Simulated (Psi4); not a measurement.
# SiH2O (oxosilane) at HF/def2-TZVPP

Aim: the vertical ionisation energy of SiH2O (oxosilane) at HF/def2-TZVPP, from 2 runs. 

The calculation is run with Psi4 1.11.

3 further runs of the same task are left out: 3 set aside as unsound or not needed.

### Step 1. Starting point

SiH2O has 4 atoms, charge 0, and is taken as a singlet. SMILES: `O=[SiH2]`. The shape is that of a PBE0-D4/def2-TZVP optimisation.

Bond lengths: O1–Si2 1.516 Å, Si2–H3 1.485 Å, Si2–H4 1.486 Å. Angles: O1–Si2–H3 124.0°, O1–Si2–H4 124.0°, H3–Si2–H4 111.9°.

### Step 2. A single-point energy at HF/def2-TZVPP

input.in

```
memory 2.2 GB

molecule {
  0 1
  O     -0.283200     0.413500     1.469500
  Si    -0.006700     0.009800     0.034900
  H      0.439900    -1.346000    -0.376200
  H     -0.150000     0.922700    -1.128300
  symmetry c1
}

set basis def2-TZVPP
set puream true
set e_convergence 1e-09
set d_convergence 1e-08
set scf_type pk

E, wfn = energy("scf", return_wfn=True)
oeprop(wfn, "DIPOLE", "WIBERG_LOWDIN_INDICES", "MULLIKEN_CHARGES", title="SCF")
```

Run with:

```
$ psi4 -i input.in -o input.out -n 1
```

input.out:

```text
[...]
  Running in c1 symmetry.
[...]
  Nuclear repulsion =   52.484789994440831
[...]
  Multiplicity = 1
[...]
  Nalpha       = 12
  Nbeta        = 12
[...]
    Number of basis functions: 101
[...]
   @RHF iter   1:  -364.82811283906716   -7.08077e-01   6.07018e-03 DIIS/ADIIS
[...]
   @RHF iter  11:  -364.98586165312241   -2.27374e-12   2.96342e-09 DIIS
[...]
    Orbital Energies [Eh]
    ---------------------
    Doubly Occupied:
       1A    -68.823242     2A    -20.509353     3A     -6.171754
       4A     -4.279984     5A     -4.276399     6A     -4.276297
       7A     -1.245031     8A     -0.700822     9A     -0.550978
      10A     -0.523340    11A     -0.454242    12A     -0.443132
[...]
  @RHF Final Energy:  -364.98586165312241
   => Energetics <=
    Nuclear Repulsion Energy =             52.4847899944408312
    One-Electron Energy =                -610.4321563317594155
    Two-Electron Energy =                 192.9615046841961998
    Total Energy =                       -364.9858616531224129
[...]
 Multipole Moments:
 ------------------------------------------------------------------------------------
     Multipole            Electronic (a.u.)      Nuclear  (a.u.)        Total (a.u.)
 ------------------------------------------------------------------------------------
 L = 1.  Multiply by 2.5417464519 to convert [e a0] to [Debye]
 Dipole X            :         -0.1387611            0.4532372            0.3144761
 Dipole Y            :          0.2026654           -0.6618064           -0.4591410
 Dipole Z            :          0.7207813           -2.3521705           -1.6313892
 Magnitude           :                                                    1.7236985
[...]
  Mulliken Charges: (a.u.)
   Center  Symbol    Alpha    Beta     Spin     Total
       1     O     4.33522  4.33522  0.00000 -0.67044
       2    SI     6.58650  6.58650  0.00000  0.82701
       3     H     0.53914  0.53914  0.00000 -0.07828
       4     H     0.53914  0.53914  0.00000 -0.07829
   Total alpha = 12.00000, Total beta = 12.00000, Total charge = -0.00000
  Wiberg Bond Indices using Orthogonal Lowdin Orbitals:
[...]
```

Wall time 4.5 s (1 thread of Intel Xeon Platinum 8259CL at 2.50GHz (Skylake/Cascade Lake), shared host); peak memory 0.39 GiB.

### Step 3. The doublet cation: energy and gradient at UHF/def2-TZVPP

run_ase.py

```python
import numpy as np
from ase.calculators.psi4 import Psi4
from ase import Atoms

mol = Atoms(['O', 'Si', 'H', 'H'], positions=[
    [-0.283200, 0.413500, 1.469500],
    [-0.006700, 0.009800, 0.034900],
    [0.439900, -1.346000, -0.376200],
    [-0.150000, 0.922700, -1.128300],
])
calc = Psi4(atoms=mol, method='hf', basis='def2-TZVPP', memory='2200MB', num_threads=1, charge=1, multiplicity=2, label='calc', reference='uhf')
calc.psi4.set_options({'puream': True, 'e_convergence': 1e-09, 'd_convergence': 1e-08, 'scf_type': 'pk', 'maxiter': 100})
mol.calc = calc

forces = mol.get_forces()
print(f'energy: {mol.get_potential_energy():.6f} eV')
print('forces / eV A^-1')
print(np.round(forces, 5))
```

Run with:

```
$ python run_ase.py
```

calc.dat:

```text
[...]
  Running in c1 symmetry.
[...]
  Nuclear repulsion =   52.484789994440831
[...]
  Multiplicity = 2
[...]
  Nalpha       = 12
  Nbeta        = 11
[...]
    Number of basis functions: 101
[...]
   @UHF iter   1:  -364.36557455893347   -2.45539e-01   5.80973e-03 DIIS/ADIIS
[...]
   @UHF iter  16:  -364.65674599574311   -1.29035e-11   7.44751e-09 DIIS
[...]
   @S^2 Observed:                7.603688602E-01
[...]
    Orbital Energies [Eh]
    ---------------------
    Alpha Occupied:
       1A    -69.126267     2A    -20.934705     3A     -6.475705
       4A     -4.581953     5A     -4.581525     6A     -4.578993
       7A     -1.706665     8A     -1.004725     9A     -0.982583
      10A     -0.885104    11A     -0.882380    12A     -0.770967
    Alpha Virtual:
      13A     -0.211372    14A     -0.128629    15A     -0.070418
      16A     -0.017904    17A      0.024439    18A      0.051293
      19A      0.068936    20A      0.079824    21A      0.105160
      22A      0.185433    23A      0.195051    24A      0.223921
      25A      0.292439    26A      0.350778    27A      0.428810
[...]
  @UHF Final Energy:  -364.65674599574311
   => Energetics <=
    Nuclear Repulsion Energy =             52.4847899944408312
    One-Electron Energy =                -602.5331818962806665
    Two-Electron Energy =                 185.3916459060967554
    Total Energy =                       -364.6567459957431083
  UHF NO Occupations:
  HONO-2 :   10  A 1.9982821
  HONO-1 :   11  A 1.9981520
[...]
 Multipole Moments:
 ------------------------------------------------------------------------------------
     Multipole            Electronic (a.u.)      Nuclear  (a.u.)        Total (a.u.)
 ------------------------------------------------------------------------------------
 L = 1.  Multiply by 2.5417464519 to convert [e a0] to [Debye]
 Dipole X            :         -0.2180512            0.4532372            0.2351860
 Dipole Y            :          0.3184558           -0.6618064           -0.3433505
 Dipole Z            :          1.1320927           -2.3521705           -1.2200779
 Magnitude           :                                                    1.2891051
[...]
  -Total Gradient:
     Atom            X                  Y                   Z
    ------   -----------------  -----------------  -----------------
       1        0.014822130557    -0.021642052847    -0.076911617965
       2       -0.021314719233     0.031109131964     0.110670098183
       3        0.003766557768    -0.006738528967    -0.016204833380
       4        0.002726030907    -0.002728550150    -0.017553646835
[...]
```

The script printed:

```text
energy: -9922.815482 eV
forces / eV A^-1
[[-0.76218  1.11288  3.95495]
 [ 1.09605 -1.5997  -5.69089]
 [-0.19368  0.34651  0.83329]
 [-0.14018  0.14031  0.90264]]
```

Run time: 11 s. Hardware: 1 thread of Intel Xeon Platinum 8259CL at 2.50GHz (Skylake/Cascade Lake), shared host; peak memory 0.41 GiB.

### Step 4. Outcome

At HF/def2-TZVPP:

```
                                          quantity          value
                       singlet SiH2O: total energy  -364.98586 Eh
                      singlet SiH2O: dipole moment         4.38 D
                        singlet SiH2O: HOMO energy      -12.06 eV
                        singlet SiH2O: LUMO energy        0.97 eV
                      singlet SiH2O: HOMO–LUMO gap       13.02 eV
                      doublet cation: total energy  -364.65675 Eh
doublet cation: HOMO energy (highest over α and β)      -20.98 eV
 doublet cation: LUMO energy (lowest over α and β)       -6.70 eV
                              doublet cation: ⟨S²⟩          0.760
          doublet cation: largest force on an atom     6.012 eV/Å
vertical ionisation energy (to the doublet cation)       8.956 eV
```

**Reading.** The vertical ionisation energy comes to 8.96 eV (864 kJ/mol). The negative HOMO energy of the first species, 12.06 eV, lies 3.10 eV above that difference.
